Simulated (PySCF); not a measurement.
# Vertical excitation energies

Species: C₅H₇F.
SMILES: `C/C=C1\C[C@H]1F`

Level of theory: TDDFT PBE0/def2-SVPD, vertical, gas phase, core orbitals frozen in the response in PySCF 2.14.0, density-fitted response routines. Geometry: GFN2-xTB; no solvent, vibrations or thermal averaging.

```
state  E (eV)  λ (nm)  ν̃ (cm⁻¹)       f  main configurations (H = HOMO, L = LUMO)
   S1    6.23   198.9      50280  0.0041                               H-1→L (95%)
   S2    6.69   185.2      53990   0.191                    H→L (50%), H-2→L (46%)
   S3    6.98   177.6      56290   0.189       H-2→L (47%), H→L (32%), H→L+1 (15%)
   S4    7.18   172.6      57940   0.075                     H→L+1 (82%), H→L (9%)
   S5    7.77   159.6      62670   0.028                  H→L+2 (55%), H→L+3 (41%)
   S6    7.92   156.5      63900  0.0024   H→L+3 (37%), H-1→L+1 (30%), H→L+2 (29%)
```

Triplets, Tamm–Dancoff:

```csv
state,E (eV),λ (nm),"main configurations (H = HOMO, L = LUMO)"
T1,4.19,296.0,H→L (93%)
T2,5.76,215.1,H-1→L (97%)
```

The lowest singlet lies at 6.23 eV (199 nm, vacuum ultraviolet) and is very weak; its leading configuration is HOMO-1→LUMO (95%). The largest oscillator strength of a single state is 0.191. Löwdin shares by element: HOMO carbon 81% or more (atoms not listed hold the other 19%); LUMO carbon 68% or more (atoms not listed hold the other 31%). Weighted by f, the mean energy of these states is 6.94 eV. The listed states span 1.69 eV, and the widest gap between neighbours is 0.59 eV (S4 to S5). Of the 6 states listed, 4 reach f = 0.01 and none stays under 0.0005. No computed singlet lies in the visible range (380 to 750 nm); the lowest, at 199 nm, stands 2.97 eV above its violet end (3.26 eV). Only the lowest 6 singlets were computed, as vertical energies without vibronic structure.

The TDDFT PBE0/def2-SVPD run behind this (13 atoms in its input) took 32 s of wall time on one thread of Arm Neoverse N1, with a peak memory of 0.72 GiB. The host was shared, so the time is rough.
